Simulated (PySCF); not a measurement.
All of these have the formula C3H7N. Level of theory: PySCF, TDDFT PBE0/def2-SVPD, vertical, gas phase, core orbitals frozen in the response. Geometries: PBE0-D3(BJ)/def2-SVP; one conformer of each isolated species. Triplets are in the Tamm–Dancoff approximation.

A. `CC(=N)C`
B. `C=CCN`
C. `C=NCC`

Lowest singlet levels (six at most, fewer where fewer were computed) with oscillator strengths:

1. 224 nm (f 0.002); 180 nm (f 0.039); 157 nm (f 0.001); 156 nm (f 0.043); 153 nm (f 0.104); 145 nm (f 0.241); T1 4.68 eV
2. 252 nm (f 0.001); 174 nm (f 0.041); 163 nm (f 0.068); 160 nm (f 0.099); 156 nm (f 0.130); 153 nm (f 0.037); T1 4.04 eV
3. 210 nm (f 0.020); 186 nm (f 0.009); 170 nm (f 0.165); 168 nm (f 0.104); 162 nm (f 0.031); 161 nm (f 0.146); T1 4.35 eV

Problem. Which spectrum belongs to which structure?

Solution. 1 = A, 2 = C, 3 = B.
- A: S1 at 5.53 eV, HOMO→LUMO (99%); Löwdin shares by element: HOMO nitrogen 62%, carbon 20% or more, hydrogen 9% or more; LUMO carbon 47%, nitrogen 35% (atoms not listed hold the other 19%); HOMO -7.45 and LUMO 0.09 eV; point group Cs.
- B: S1 at 5.90 eV, HOMO→LUMO (94%); Löwdin shares by element: HOMO nitrogen 57%, carbon 19% or more, hydrogen 7% or more (atoms not listed hold the other 18%); LUMO carbon 69%, hydrogen 5% or more (atoms not listed hold the other 25%); HOMO -7.01 and LUMO 0.16 eV.
- C: S1 at 4.91 eV, HOMO→LUMO (99%); Löwdin shares by element: HOMO nitrogen 59%, carbon 24% or more, hydrogen 6% or more; LUMO carbon 38% or more, nitrogen 36%, hydrogen 15% or more; HOMO -7.31 and LUMO -0.36 eV.

Cost: 3 timed runs behind this (TDDFT PBE0/def2-SVPD; inputs of 11 atoms) needed 20 to 48 s of wall time each, on one thread of Arm Neoverse N1 or Arm Neoverse V1 (where recorded). Some hosts were shared with other jobs.
